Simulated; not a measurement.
The input, for the program:

```yaml
crystal:
  periodic: [false, false, false]
  atoms:
    - {symbol: Ta, position_ang: [0.000000, 0.000000, 0.361791]}
    - {symbol: Si, position_ang: [0.000000, 0.000000, -2.117512]}
    - {symbol: H, position_ang: [0.000000, -1.215003, -2.973363]}
    - {symbol: H, position_ang: [0.000000, 1.215003, -2.973363]}
basis:
  gaussian: {orbitals: def2-SVP}
total_charge: 1
magnetization: {spin_polarized: true, initial_magnetization: 2}
hamiltonian: {xc: hf}
accuracy: high
output: {orbitals: {seedname: orbitals}}
```

```sh
$ dft run in.yaml --threads 1 --pin off --events-out ev --progress --plain --max-ram 2393MiB
```

Log:

```
1199 factors; integrals over basis functions are off by at most 3.5e-9 eV
mean field evaluation 1: about -9407.0257 eV, gradient 2.7e1 eV
mean field evaluation 2: about -9407.0325 eV, gradient 2.7e1 eV
mean field evaluation 4: about -9414.1747 eV, gradient 4.5e0 eV
mean field evaluation 8: about -9414.8229 eV, gradient 1.1e0 eV
mean field evaluation 16: about -9415.6364 eV, gradient 1.0e-2 eV
mean field evaluation 32: about -9415.9884 eV, gradient 6.7e-3 eV
mean field evaluation 64: about -9377.5697 eV, gradient 4.2e2 eV
mean field evaluation 96: about -9415.9885 eV, gradient 1.6e-2 eV
mean field evaluation 128: about -9415.9711 eV, gradient 8.1e-1 eV
mean field evaluation 160: about -9415.2483 eV, gradient 6.4e-1 eV
...
mean field evaluation 608: about -9415.8987 eV, gradient 2.1e-2 eV
mean field evaluation 640: about -9415.9147 eV, gradient 5.9e-2 eV
mean field evaluation 672: about -9415.9029 eV, gradient 2.3e-1 eV
mean field evaluation 704: about -9414.2657 eV, gradient 5.7e-1 eV
mean field evaluation 736: about -9415.3005 eV, gradient 4.2e-1 eV
mean field evaluation 768: about -9415.0633 eV, gradient 5.5e-1 eV
mean field evaluation 800: about -9414.7749 eV, gradient 5.6e-1 eV
mean field evaluation 832: about -9415.9686 eV, gradient 1.2e0 eV
mean field evaluation 864: about -9414.9021 eV, gradient 4.8e-1 eV
mean field evaluation 896: about -9415.1533 eV, gradient 2.3e0 eV
mean field -9415.98838077 eV, -346.0311906073 hartree, gradient 1.8e-8 eV, S^2 2.979737; 23 other end points of the search recorded, 0 dependent functions left out
reference -9415.98838077 eV, -346.0311906073 hartree; 15, 13 occupied and 45, 47 virtual orbitals, 1199 factors
Total energy: -9415.98838077 eV, -346.0311906073 hartree
```

Ran on 1 thread of Arm Neoverse V1, shared host: 25 s wall, 0.18 GiB peak host memory.
